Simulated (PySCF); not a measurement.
# A diatomic session: NaO+, part 2 of 2

PySCF 2.14.0; Na STO-3G, O STO-3G; no relativity.

## 7. r²SCAN (meta-GGA)

Output of the SCF at 2.125 Å:

```text
[... 13 set-up lines left out, the same as in an earlier log ...]
max_memory 909 MB (current use 241 MB)
[... 3 set-up lines left out, the same as in an earlier log ...]
XC functionals = R2SCAN
    J. W. Furness, A. D. Kaplan, J. Ning, J. P. Perdew, and J. Sun.,  J. Phys. Chem. Lett. 11, 8208-8215 (2020)
    J. W. Furness, A. D. Kaplan, J. Ning, J. P. Perdew, and J. Sun.,  J. Phys. Chem. Lett. 11, 9248-9248 (2020)
    J. W. Furness, A. D. Kaplan, J. Ning, J. P. Perdew, and J. Sun.,  J. Phys. Chem. Lett. 11, 8208-8215 (2020)
    J. W. Furness, A. D. Kaplan, J. Ning, J. P. Perdew, and J. Sun.,  J. Phys. Chem. Lett. 11, 9248-9248 (2020)
[... 2 set-up lines left out, the same as in an earlier log ...]
init E= -234.178124227317
cycle= 1 E= -234.178165227817  delta_E= -4.1e-05  |g|= 0.00444  |ddm|= 0.0119
cycle= 2 E= -234.17816951526  delta_E= -4.29e-06  |g|= 0.00283  |ddm|= 0.00496
cycle= 3 E= -234.178172423843  delta_E= -2.91e-06  |g|= 5.09e-05  |ddm|= 0.00205
cycle= 4 E= -234.178172426218  delta_E= -2.37e-09  |g|= 6.31e-06  |ddm|= 0.000111
cycle= 5 E= -234.178172426268  delta_E= -5.01e-11  |g|= 2.6e-07  |ddm|= 1.74e-05
Extra cycle  E= -234.178172426268  delta_E=    0  |g|= 5.56e-08  |ddm|= 2.96e-07
converged SCF energy = -234.178172426268  <S^2> = 2.0016033  2S+1 = 3.0010687
```

Re = 2.122 Å, ωe = 487 cm⁻¹, ωexe = 4.52 cm⁻¹, αe = 0.00436 cm⁻¹, Be = 0.3968 cm⁻¹, De = 1.08 eV, μ = -3.41 D.

## 8. r²SCAN0 (hybrid meta-GGA)

Log of the SCF at 2.125 Å:

```text
[... 17 set-up lines left out, the same as in an earlier log ...]
XC functionals = HYB_MGGA_XC_R2SCAN0
    M. Bursch, H. Neugebauer, S. Ehlert, and S. Grimme.,  J. Chem. Phys. 156, 134105 (2022)
[... 2 set-up lines left out, the same as in an earlier log ...]
init E= -234.188512180455
cycle= 1 E= -234.188832256867  delta_E= -0.00032  |g|= 0.00871  |ddm|= 0.0353
cycle= 2 E= -234.18885288395  delta_E= -2.06e-05  |g|= 0.00438  |ddm|= 0.00902
cycle= 3 E= -234.188859855925  delta_E= -6.97e-06  |g|= 5.6e-05  |ddm|= 0.00311
cycle= 4 E= -234.188859859585  delta_E= -3.66e-09  |g|= 8.06e-06  |ddm|= 0.000125
cycle= 5 E= -234.188859859686  delta_E= -1.01e-10  |g|= 4.87e-07  |ddm|= 2.49e-05
Extra cycle  E= -234.188859859686  delta_E= -3.98e-13  |g|= 1.5e-07  |ddm|= 1.14e-06
converged SCF energy = -234.188859859686  <S^2> = 2.0015406  2S+1 = 3.0010269
```

Re = 2.117 Å, ωe = 486 cm⁻¹, ωexe = 4.82 cm⁻¹, αe = 0.00457 cm⁻¹, Be = 0.3989 cm⁻¹, De = 1.03 eV, μ = -3.46 D.

## 9. r²SCANh (hybrid meta-GGA)

Log of the SCF at 2.125 Å:

```text
[... 17 set-up lines left out, the same as in an earlier log ...]
XC functionals = HYB_MGGA_XC_R2SCANH
[... 3 set-up lines left out, the same as in an earlier log ...]
init E= -234.182279408572
cycle= 1 E= -234.182385712279  delta_E= -0.000106  |g|= 0.00644  |ddm|= 0.0209
cycle= 2 E= -234.182395915402  delta_E= -1.02e-05  |g|= 0.00369  |ddm|= 0.00685
cycle= 3 E= -234.182400857245  delta_E= -4.94e-06  |g|= 6.99e-05  |ddm|= 0.00265
cycle= 4 E= -234.182400861343  delta_E= -4.1e-09  |g|= 7.87e-06  |ddm|= 0.000131
cycle= 5 E= -234.182400861435  delta_E= -9.16e-11  |g|= 2.78e-07  |ddm|= 2.43e-05
Extra cycle  E= -234.182400861435  delta_E= -1.14e-13  |g|= 7.09e-08  |ddm|= 4.13e-07
converged SCF energy = -234.182400861435  <S^2> = 2.0015753  2S+1 = 3.00105
```

Re = 2.120 Å, ωe = 486 cm⁻¹, ωexe = 4.64 cm⁻¹, αe = 0.00444 cm⁻¹, Be = 0.3977 cm⁻¹, De = 1.06 eV, μ = -3.43 D. 2 s of CPU time for 12 points, integrals apart.

## 10. B2PLYP (double hybrid)

The SCF at the reference distance, 2.125 Å, printed:

```text
[... 17 set-up lines left out, the same as in an earlier log ...]
XC functionals = 0.53*HF + 0.47*B88, 0.73*LYP
    A. D. Becke.,  Phys. Rev. A 38, 3098 (1988)
    C. Lee, W. Yang, and R. G. Parr.,  Phys. Rev. B 37, 785 (1988)
    B. Miehlich, A. Savin, H. Stoll, and H. Preuss.,  Chem. Phys. Lett. 157, 200 (1989)
[... 2 set-up lines left out, the same as in an earlier log ...]
init E= -234.050216246156
cycle= 1 E= -234.050513679147  delta_E= -0.000297  |g|= 0.00452  |ddm|= 0.0325
cycle= 2 E= -234.050521647446  delta_E= -7.97e-06  |g|= 0.00195  |ddm|= 0.00551
cycle= 3 E= -234.050523014715  delta_E= -1.37e-06  |g|= 9.39e-05  |ddm|= 0.00134
cycle= 4 E= -234.05052302603  delta_E= -1.13e-08  |g|= 1.02e-05  |ddm|= 0.000231
cycle= 5 E= -234.050523026188  delta_E= -1.58e-10  |g|= 1.07e-06  |ddm|= 2.94e-05
Extra cycle  E= -234.050523026189  delta_E= -1.71e-12  |g|= 3.13e-07  |ddm|= 2.64e-06
converged SCF energy = -234.050523026189  <S^2> = 2.0014798  2S+1 = 3.0009864
```

Re = 2.110 Å, ωe = 495 cm⁻¹, ωexe = 4.80 cm⁻¹, αe = 0.00451 cm⁻¹, Be = 0.4014 cm⁻¹, De = 1.07 eV, μ = -3.45 D. 1.2 s of CPU time for 12 points, integrals apart.

## 11. ωB97X (range-separated hybrid)

Log of the SCF at 2.125 Å:

```text
[... 17 set-up lines left out, the same as in an earlier log ...]
XC functionals = WB97X
    J.-D. Chai and M. Head-Gordon.,  J. Chem. Phys. 128, 084106 (2008)
[... 2 set-up lines left out, the same as in an earlier log ...]
init E= -234.221335195765
cycle= 1 E= -234.221443915691  delta_E= -0.000109  |g|= 0.00202  |ddm|= 0.0183
cycle= 2 E= -234.22144856535  delta_E= -4.65e-06  |g|= 0.000452  |ddm|= 0.00403
cycle= 3 E= -234.221448829466  delta_E= -2.64e-07  |g|= 0.000104  |ddm|= 0.00111
cycle= 4 E= -234.221448835421  delta_E= -5.95e-09  |g|= 1.41e-05  |ddm|= 0.000127
cycle= 5 E= -234.221448835633  delta_E= -2.12e-10  |g|= 1.39e-06  |ddm|= 3.11e-05
Extra cycle  E= -234.221448835636  delta_E= -2.96e-12  |g|= 4.77e-07  |ddm|= 3.29e-06
converged SCF energy = -234.221448835636  <S^2> = 2.0013789  2S+1 = 3.0009191
```

Re = 2.115 Å, ωe = 494 cm⁻¹, ωexe = 4.81 cm⁻¹, αe = 0.00442 cm⁻¹, Be = 0.3995 cm⁻¹, De = 1.04 eV, μ = -3.42 D. 1.5 s of CPU time for 12 points, integrals apart.

## 12. UHF

Output of the SCF at 2.125 Å:

```text
******** <class 'pyscf.scf.uhf_symm.SymAdaptedUHF'> ********
method = SymAdaptedUHF
[... 11 set-up lines left out, the same as in an earlier log ...]
max_memory 909 MB (current use 242 MB)
[... 1 set-up line left out, the same as in an earlier log ...]
Overwritten attributes  get_jk get_k get_j get_occ get_hcore  of <class 'pyscf.scf.uhf_symm.SymAdaptedUHF'>
<class 'pyscf.scf.uhf_symm.SymAdaptedUHF'> does not have attributes  refdm
[... 1 set-up line left out, the same as in an earlier log ...]
init E= -233.617217476259
cycle= 1 E= -233.620066626048  delta_E= -0.00285  |g|= 0.0121  |ddm|= 0.0804
cycle= 2 E= -233.620193834662  delta_E= -0.000127  |g|= 0.00294  |ddm|= 0.0193
cycle= 3 E= -233.6202005947  delta_E= -6.76e-06  |g|= 0.000633  |ddm|= 0.00412
cycle= 4 E= -233.620201048264  delta_E= -4.54e-07  |g|= 4.54e-05  |ddm|= 0.00143
cycle= 5 E= -233.620201050248  delta_E= -1.98e-09  |g|= 6.72e-06  |ddm|= 8.46e-05
cycle= 6 E= -233.620201050305  delta_E= -5.76e-11  |g|= 9.28e-07  |ddm|= 1.59e-05
Extra cycle  E= -233.620201050306  delta_E= -7.39e-13  |g|= 3.53e-07  |ddm|= 1.48e-06
converged SCF energy = -233.620201050306  <S^2> = 2.0019286  2S+1 = 3.0012855
```

Re = 2.127 Å, ωe = 467 cm⁻¹, ωexe = 5.71 cm⁻¹, αe = 0.00520 cm⁻¹, Be = 0.3949 cm⁻¹, De = 0.86 eV, μ = -3.62 D.

## 13. Adding correlation

Reference: UHF; core orbitals frozen: 2.

The coupled-cluster run at the reference distance, 2.125 Å, printed:

```text
******** <class 'pyscf.cc.uccsd.UCCSD'> ********
CC2 = 0
CCSD nocc = (np.int64(8), np.int64(6)), nmo = (12, 12)
frozen orbitals [[0, 1], [0, 1]]
max_cycle = 80
direct = 0
conv_tol = 1e-07
conv_tol_normt = 1e-05
diis_space = 8
diis_start_cycle = 0
diis_start_energy_diff = 1e+09
max_memory 909 MB (current use 242 MB)
Init t2, MP2 energy = -0.0400028545114147
Init E_corr(UCCSD) = -0.0400028545115145
cycle = 1  E_corr(UCCSD) = -0.0401641857429204  dE = -0.000161331231  norm(t1,t2) = 0.0246532
cycle = 2  E_corr(UCCSD) = -0.0413608945657607  dE = -0.00119670882  norm(t1,t2) = 0.00546184
cycle = 3  E_corr(UCCSD) = -0.0415474233243328  dE = -0.000186528759  norm(t1,t2) = 0.00277794
cycle = 4  E_corr(UCCSD) = -0.0416371212500863  dE = -8.96979258e-05  norm(t1,t2) = 0.00119127
cycle = 5  E_corr(UCCSD) = -0.041621947678533  dE = 1.51735716e-05  norm(t1,t2) = 0.00050979
cycle = 6  E_corr(UCCSD) = -0.0416223774203324  dE = -4.29741799e-07  norm(t1,t2) = 0.000123939
cycle = 7  E_corr(UCCSD) = -0.0416239383132475  dE = -1.56089292e-06  norm(t1,t2) = 4.56285e-05
cycle = 8  E_corr(UCCSD) = -0.0416237758987536  dE = 1.62414494e-07  norm(t1,t2) = 1.13637e-05
cycle = 9  E_corr(UCCSD) = -0.0416237400862487  dE = 3.58125049e-08  norm(t1,t2) = 2.05173e-06
UCCSD converged
E(UCCSD) = -233.6618247903924  E_corr = -0.04162374008624873
UCCSD(T) correction = -0.00167634953460642
```

Correlation energy (eV) along the bond:

```
R (Å)     MP2  SCS-MP2    CCSD  CCSD(T)     T1
1.827  -1.114   -1.082     n/a      n/a    n/a
1.913  -1.109   -1.076  -1.160   -1.206  0.005
1.998  -1.101   -1.068  -1.150   -1.196  0.005
2.061  -1.095   -1.062  -1.141   -1.187  0.005
2.125  -1.089   -1.054  -1.133   -1.178  0.005
2.189  -1.082   -1.047  -1.124   -1.169  0.005
2.274  -1.073   -1.037  -1.113   -1.158  0.005
2.380  -1.063   -1.026  -1.100   -1.146  0.005
2.507  -1.053   -1.015  -1.088   -1.133  0.005
2.678  -1.044   -1.005     n/a      n/a    n/a
```

UHF-MP2: Re = 2.114 Å, ωe = 484 cm⁻¹, ωexe = 5.72 cm⁻¹, αe = 0.00509 cm⁻¹, Be = 0.4000 cm⁻¹.

UHF-SCS-MP2: Re = 2.113 Å, ωe = 486 cm⁻¹, ωexe = 5.73 cm⁻¹, αe = 0.00507 cm⁻¹, Be = 0.4004 cm⁻¹, De = 0.92 eV.

UHF-CCSD: Re = 2.110 Å, ωe = 489 cm⁻¹, ωexe = 5.84 cm⁻¹, αe = 0.00512 cm⁻¹, Be = 0.4015 cm⁻¹.

UHF-CCSD(T): Re = 2.110 Å, ωe = 489 cm⁻¹, ωexe = 5.84 cm⁻¹, αe = 0.00512 cm⁻¹, Be = 0.4016 cm⁻¹.

## 14. All curves

Energy (eV) from each level's lowest point:

```csv
R (Å),UHF,UHF-MP2,UHF-SCS-MP2,UHF-CCSD,UHF-CCSD(T),PBE,r²SCAN,r²SCANh,PBE0,r²SCAN0,ωB97X,B2PLYP
1.827,0.568,0.543,0.541,n/a,n/a,0.574,0.566,0.557,0.548,0.544,0.550,0.534
1.913,0.252,0.232,0.230,0.225,0.224,0.255,0.250,0.244,0.239,0.236,0.238,0.227
1.998,0.079,0.067,0.065,0.062,0.062,0.080,0.077,0.074,0.071,0.070,0.070,0.064
2.061,0.018,0.012,0.011,0.010,0.010,0.017,0.017,0.015,0.014,0.014,0.013,0.010
2.125,0.000,0.000,0.000,0.000,0.000,0.000,0.000,0.000,0.000,0.000,0.000,0.000
2.189,0.013,0.020,0.020,0.022,0.022,0.017,0.016,0.017,0.019,0.019,0.020,0.022
2.274,0.063,0.079,0.080,0.083,0.084,0.077,0.075,0.077,0.080,0.079,0.083,0.087
2.380,0.157,0.183,0.186,0.190,0.190,0.192,0.184,0.186,0.192,0.187,0.196,0.202
2.507,0.287,0.322,0.326,0.331,0.332,0.358,0.339,0.339,0.349,0.338,0.351,0.359
2.678,0.449,0.493,0.498,n/a,n/a,0.582,0.541,0.538,0.555,0.531,0.547,0.560
```

The whole job (state search and all levels along the bond) took 0.34 min on 1 thread of Arm Neoverse V1 (shared host), peak memory 0.27 GiB.

## 15. What came out

What follows sums up all 2 parts.

Lowest PBE0 solution found, without spin–orbit coupling: ³Σ⁻ (triplet), unpaired electrons π ↑↑. State 2 has its PBE0 minimum 0.75 eV higher. State 3 has its PBE0 minimum 0.93 eV higher, as a spin-mixed determinant (⟨S²⟩ = 1.00), so this is no gap between pure states. State 4 has its PBE0 minimum 1.64 eV higher, as a spin-mixed determinant (⟨S²⟩ = 1.00), so this is no gap between pure states. The other levels ran on the lowest alone.

```
      level  Re (Å)  ωe (cm⁻¹)  De (eV)  μ (D)
        UHF   2.127        467     0.86  -3.62
    UHF-MP2   2.114        484      n/a    n/a
UHF-SCS-MP2   2.113        486     0.92    n/a
   UHF-CCSD   2.110        489      n/a    n/a
UHF-CCSD(T)   2.110        489      n/a    n/a
        PBE   2.123        493     1.24  -3.28
     r²SCAN   2.122        487     1.08  -3.41
    r²SCANh   2.120        486     1.06  -3.43
       PBE0   2.117        489     1.11  -3.39
    r²SCAN0   2.117        486     1.03  -3.46
      ωB97X   2.115        494     1.04  -3.42
     B2PLYP   2.110        495     1.07  -3.45
```

De is counted to Na+ + O in their ground configurations. A positive dipole points from Na to O; in an ion it is taken about the centre of mass and does not tell which atom is negative.

Time per point (s) on 1 thread of Arm Neoverse V1, shared host (CPU time, shared integrals of 0.009 s apart; correlated levels include their reference; CCSD comes with the CCSD(T) run); the times are rough: UHF 0.015, UHF-MP2 0.021, UHF-SCS-MP2 0.021, UHF-CCSD(T) 0.14, PBE 0.12, r²SCAN 0.16, r²SCANh 0.16, PBE0 0.2, r²SCAN0 0.16, ωB97X 0.13, B2PLYP 0.1.

**Reading.** Bond lengths run from 2.110 Å (UHF-CCSD(T)) to 2.127 Å (UHF). CCSD(T) can't serve as the judge here: for a weak bond in this basis it is far from its limit. Among the levels with a De in the table, it runs from 0.86 eV (UHF) to 1.24 eV (PBE).

Correlated steps freeze 2 core orbitals. B2PLYP dipoles, levels and charges come from its SCF part alone. The basis is very small, so these numbers show the basis as much as the molecule.
